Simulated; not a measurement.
**N2: vertical and adiabatic energies of changing the electron count**

A script is to give vertical and adiabatic energies of changing the electron count; the system is N2. SMILES: N#N.

All numbers are computed with an electronic-structure code through its Python package. Level of theory: r2SCAN+D3(BJ)/cc-pVDZ.

## Step 1: The system

Bond lengths: N1–N2 1.098 Å.

The script holds or builds the structure itself.

## Step 2: The script

Input file adiabatic.py:

```python
# -*- coding: utf-8 -*-
"""How N2 relaxes after losing an electron."""

import dft as az
import numpy as np

SETTINGS = {
    "basis": "cc-pVDZ",
    "xc": "r2SCAN",
    "vdw": "d3bj",
    "charge": 1,
}

geometry_ang = [
    ("N", (0.46917, -0.15152, 0.24172)),
    ("N", (-0.46917, 0.15152, -0.24172)),
]
mol = az.Crystal.molecule()
for symbol, xyz in geometry_ang:
    mol = mol.atom(symbol, xyz)

setup = (
    mol.calculation()
    .basis(gaussian=SETTINGS["basis"])
    .functional(SETTINGS["xc"], dispersion=SETTINGS["vdw"])
)
symbols = [site.symbol for site in mol.cartesian_sites]
start = np.array([site.position_ang for site in mol.cartesian_sites], dtype=float)
r = setup.relax(force_tolerance=0.01).run(threads=1).report
end = np.array(r["positions_ang"])

minimum = az.Crystal.molecule()
for symbol, place in zip(symbols, end):
    minimum = minimum.atom(symbol, place.tolist())
ion = (
    minimum.calculation()
    .basis(gaussian=SETTINGS["basis"])
    .functional(SETTINGS["xc"], dispersion=SETTINGS["vdw"])
    .charge(SETTINGS["charge"])
    .spin("collinear", total=1)
)
vertical = ion.run(threads=1).report
settled = ion.relax(force_tolerance=0.01, max_steps=80).run(threads=1).report
print(f"vertical ionisation energy   {vertical['free_energy_ev'] - r['free_energy_ev']:.3f} eV")
print(f"adiabatic, no zero point     {settled['free_energy_ev'] - r['free_energy_ev']:.3f} eV")
print(f"relaxation energy of the ion {vertical['free_energy_ev'] - settled['free_energy_ev']:.3f} eV")
ionised = np.array(settled["positions_ang"])
print("final positions (A) and the move of each atom")
for symbol, xyz, old in zip(symbols, ionised, end):
    print(f"{symbol:2s} {xyz[0]:10.5f} {xyz[1]:10.5f} {xyz[2]:10.5f}   {np.linalg.norm(xyz - old):7.4f}")
```

## Step 3: Running it

Launch:

```console
$ python adiabatic.py
```

The program printed:

```text
DeckWarning: the engine holds no damping parameters fitted to this dispersion correction and functional, so the run takes those fitted to r2scan beside the three-body term, which d3bj leaves out (hamiltonian.dispersion, under Limitations)
vertical ionisation energy   15.453 eV
adiabatic, no zero point     15.445 eV
relaxation energy of the ion 0.008 eV
final positions (A) and the move of each atom
N     0.47741   -0.15418    0.24597    0.0052
N    -0.47741    0.15418   -0.24597    0.0052
```

(Warnings from the package without file and line.)

Wall time 2.3 s (1 thread of AMD EPYC 9R45 (Zen 5), shared host); peak memory 0.18 GiB.

## Step 4: Run by run

One row for each of the 3 runs:

```csv
run,kind of run,system,unpaired or total moment,energy (eV),<S²>,SCF cycles in all,CPU time (s)
1,relaxation,N2,not set,-2978.9909,0.00,37,0.68
2,single point,"N2, charge +1",1,-2963.5382,0.75,17,0.3
3,relaxation,"N2, charge +1",1,-2963.5460,0.75,48,1.1
```

Totals carry meaning only in balanced differences at one level of theory.

## Step 5: The relaxation of run 1, step by step

Step by step:

```
step  E - E(step 1) (eV)  largest force component (eV/Å)
   1              0.0000                          1.1924
   2             -0.0059                          0.2254
   3             -0.0061                          0.0046
```

Step 1 is the start.

Before: Bond lengths: N1–N2 1.098 Å.

After: Bond lengths: N1–N2 1.107 Å.

## Step 6: Path of the relaxation of run 3

Step by step:

```
step  energy from step 1 (eV)  largest force component (eV/Å)
   1                   0.0000                          1.2942
   2                  -0.0076                          0.1678
   3                  -0.0077                          0.0042
```

Step 1 is the start.

Before: Bond lengths: N1–N2 1.107 Å.

After: Bond lengths: N1–N2 1.117 Å.

## Step 7: Outcome

| quantity | value |
| --- | --- |
| vertical ionisation energy | 15.453 eV |
| adiabatic ionisation energy, no zero point | 15.445 eV |
| runs compared | 3 |

In words: The ionisation energy is a difference of two total energies at the neutral geometry; letting the ion relax lowers it by 0.01 eV. Run 1: After 2 moves the largest shift is 0.004 Å. The start was already close to the minimum. Run 3: The relaxation took 2 moves; the largest shift is 0.005 Å. The energies are electronic: no zero-point or thermal terms, and the basis set is short of its limit. A dispersion term here runs with damping parameters fitted for another variant or functional.
